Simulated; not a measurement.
Input (wB97M-V/def2-TZVPD):

Input:
```yaml
crystal:
  periodic: [false, false, false]
  atoms:
    - {symbol: S, position_ang: [0.00303761, -0.00614235, 0.36569188]}
    - {symbol: O, position_ang: [0.01672100, 1.24449272, -0.34505602]}
    - {symbol: O, position_ang: [-0.02279623, -1.23220801, -0.38632774]}
basis:
  gaussian:
    orbitals: def2-TZVPD
hamiltonian:
  xc: {name: wB97M-V}
magnetization: {spin_polarized: true, initial_magnetization: 2}
```

Output:

```
Functional definition: wB97M-V
integrals: 0.05 GiB planned
664 factors; their error is unknown
integrals: 0.09 GiB planned
164 factors; integrals over basis functions are off by at most 3.3e-5 eV
mean field: 0.69 GiB planned
mean field evaluation 1: about -14921.1916 eV, gradient 3.9e1 eV
mean field evaluation 2: about -14917.5090 eV, gradient 5.3e1 eV
mean field evaluation 4: about -14926.3050 eV, gradient 6.2e-1 eV
mean field evaluation 8: about -14926.3126 eV, gradient 4.5e-2 eV
mean field evaluation 16: about -14926.3382 eV, gradient 2.1e-4 eV
mean field evaluation 32: about -14925.7370 eV, gradient 5.6e0 eV
mean field -14926.33816879 eV, -548.5328102678 hartree, gradient 4.3e-6 eV, S^2 2.011971; 2 other end points of the search recorded, 0 dependent functions left out
reference -14926.33823368 eV, -548.5328126523 hartree; 17, 15 occupied and 109, 111 virtual orbitals, 664 factors
Total energy: -14926.33823368 eV, -548.5328126523 hartree
```

This state (charge 0, triplet) is run at the relaxed geometry of the species with charge 0 and multiplicity 1, and is a spin state other than that species' own.
